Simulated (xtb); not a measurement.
xtb input (GFN-FF):

```bash
xtb mol.xyz --gfnff --opt tight --chrg 0 --uhf 0
```
mol.xyz:
```
6

C     -0.04018470     1.15654088     0.00773656
S     -0.05235919    -0.66642908    -0.00484680
H      1.27920297    -0.84038919     0.00081397
H     -1.08380254     1.46636619     0.00449144
H      0.43713012     1.54268855     0.90584820
H      0.44632472     1.55495443    -0.88002423
```

Output:

```
           -------------------------------------------------
          |                Calculation Setup                |
           -------------------------------------------------

          ==================== Thresholds ====================
          CN  :   150.00000
          rep :   500.00000
          disp:  2500.00000
          HB1 :   250.00000
          HB2 :   450.00000

          Pauling EN used:
          Z : 1  EN :  2.20
          Z : 6  EN :  2.55
          Z :16  EN :  2.58
          electric field strengths (au): 0.000

           -------------------------------------------------
          |           Force Field Initialization            |
           -------------------------------------------------

          distances ...
          ----------------------------------------
          generating topology and atomic info file ...
          pair mat ...
          computing topology distances matrix with Floyd-Warshall algo ...
          making topology EEQ charges ...
          #fragments for EEQ constrain: 1
          ----------------------------------------
          generating topology and atomic info file ...
          pair mat ...
          computing topology distances matrix with Floyd-Warshall algo ...
          making topology EEQ charges ...
          #fragments for EEQ constrain: 1
          rings ...
          # BATM   6
          # H in HB   1

  atom   neighbors  erfCN metchar sp-hybrid imet pi  qest     coordinates
    1  C       4    3.48   0.00         3    0    0  -0.037   -0.075938    2.185546    0.014620
    2  S       2    1.91   0.00         3    0    0  -0.140   -0.098945   -1.259368   -0.009159
    3  H       1    0.98   0.00         0    0    0   0.064    2.417343   -1.588105    0.001538
    4  H       1    0.97   0.00         0    0    0   0.037   -2.048090    2.771030    0.008488
    5  H       1    0.97   0.00         0    0    0   0.037    0.826056    2.915259    1.711805
    6  H       1    0.97   0.00         0    0    0   0.037    0.843431    2.938438   -1.663005

          #atoms :   6
          #bonds :   5
          #angl  :   7
          #tors  :   3
          #nmol  :   1
          #optfrag :   1
           -------------------------------------------------
          |                   G F N - F F                   |
          |          A general generic force-field          |
          |                  Version 1.0.3                  |
           -------------------------------------------------
          Number of HB bonds (bound hydrogen)     0
          Number of HB bonds (unbound hydrogen)   0
          Number of XB bonds                      0
[...]
------------------------------------------------------------------------

 ANCopt (total)                0 d,  0 h,  0 min,  0.002 sec
 optimizer setup                ...        0 min,  0.000 sec (  6.120%)
 model hessian                  ...        0 min,  0.000 sec (  8.169%)
 ANC generation                 ...        0 min,  0.000 sec ( 11.019%)
 coordinate transformation      ...        0 min,  0.000 sec (  1.971%)
 single point calculation       ...        0 min,  0.000 sec ( 23.430%)
 optimization log               ...        0 min,  0.000 sec ( 14.562%)
 hessian update                 ...        0 min,  0.000 sec (  0.998%)
 rational function              ...        0 min,  0.000 sec ( 14.965%)

================
 final structure:
================
6
 xtb: 6.7.1 (edcfbbe)
C           -0.04735882908446        1.10785523335904        0.00736523414929
S           -0.07815396695359       -0.65075379301585       -0.00487194045550
H            1.26702855028716       -0.71476305379388        0.00161412394859
H           -1.06702703901656        1.48807570633619        0.00472691620584
H            0.45134922374306        1.48557285102788        0.89869325589551
H            0.46047344102438        1.49774483608663       -0.87350844974373

 Bond Distances (Angstroems)
 ---------------------------
C1-S2=1.7589         C1-H4=1.0883         C1-H5=1.0890         C1-H6=1.0890         S2-C1=1.7589         S2-H3=1.3467
H3-S2=1.3467         H4-C1=1.0883         H5-C1=1.0890         H6-C1=1.0890
 C  H  Rav=1.0887 sigma=0.0003  Rmin=1.0883  Rmax=1.0890     3
 S  H  Rav=1.3467 sigma=0.0000  Rmin=1.3467  Rmax=1.3467     1
 S  C  Rav=1.7589 sigma=0.0000  Rmin=1.7589  Rmax=1.7589     1

 selected bond angles (degree)
 --------------------
H4-C1-S2=109.45                H5-C1-S2=111.13                H5-C1-H4=108.05                H6-C1-S2=111.13
H6-C1-H4=108.05                H6-C1-H5=108.93                H3-S2-C1= 91.72

 selected dihedral angles (degree)
 ---------------------------------
H3-S2-C1-H4=180.00            H3-S2-C1-H5=299.26            H3-S2-C1-H6= 60.74
           -------------------------------------------------
          |                Final Singlepoint                |
           -------------------------------------------------
         :::::::::::::::::::::::::::::::::::::::::::::::::::::
         ::                     SUMMARY                     ::
         :::::::::::::::::::::::::::::::::::::::::::::::::::::
         :: total energy              -0.702138552902 Eh    ::
         :: gradient norm              0.000098663393 Eh/a0 ::
         ::.................................................::
         :: bond energy               -0.726626740013 Eh    ::
         :: angle energy               0.000863303907 Eh    ::
         :: torsion energy             0.000000382801 Eh    ::
         :: repulsion energy           0.031098527253 Eh    ::
         :: electrostat energy        -0.005861682250 Eh    ::
         :: dispersion energy         -0.001606173880 Eh    ::
         :: HB energy                  0.000000000000 Eh    ::
         :: XB energy                  0.000000000000 Eh    ::
         :: bonded atm energy         -0.000006170720 Eh    ::
         :: external energy            0.000000000000 Eh    ::
         :: add. restraining           0.000000000000 Eh    ::
         :: total charge              -0.000000000000 e     ::
         :::::::::::::::::::::::::::::::::::::::::::::::::::::

           -------------------------------------------------
          |                Property Printout                |
           -------------------------------------------------

molecular dipole:
                 x           y           z       tot (Debye)
 q only:        0.199       0.380       0.004       1.089
           -------------------------------------------------
          |                Geometry Summary                 |
           -------------------------------------------------

      molecular mass/u    :       48.1072863
   center of mass at/Å    :       -0.0406207      -0.0784427      -0.0007479
  moments of inertia/u·Å² :        0.4908422E+01   0.3684372E+02   0.3858627E+02
rotational constants/cm⁻¹ :        0.3434430E+01   0.4575442E+00   0.4368816E+00

 * 5 selected distances

     #   Z          #   Z                                           value/Å
     1   6 C        2  16 S                                       1.7589214 (max)
     2  16 S        3   1 H                                       1.3467203
     1   6 C        4   1 H                                       1.0882546 (min)
     1   6 C        5   1 H                                       1.0889656
     1   6 C        6   1 H                                       1.0889656

 * 3 distinct bonds (by element types)

   Z      Z             #   av. dist./Å        max./Å        min./Å
   1 H    6 C           3     1.0887286     1.0889656     1.0882546
   1 H   16 S           1     1.3467203     1.3467203     1.3467203
   6 C   16 S           1     1.7589214     1.7589214     1.7589214

optimized geometry written to: xtbopt.xyz

           -------------------------------------------------
          | TOTAL ENERGY               -0.702138552902 Eh   |
          | GRADIENT NORM               0.000098663393 Eh/α |
Note: The following floating-point exceptions are signalling: IEEE_UNDERFLOW_FLAG IEEE_DENORMAL
normal termination of xtb
           -------------------------------------------------
########################################################################
[WARNING] Runtime exception occurred
-1- gfnff_setup: Could not read topology file.
########################################################################

------------------------------------------------------------------------
------------------------------------------------------------------------
 total:
 SCF:
 ANC optimizer:
```
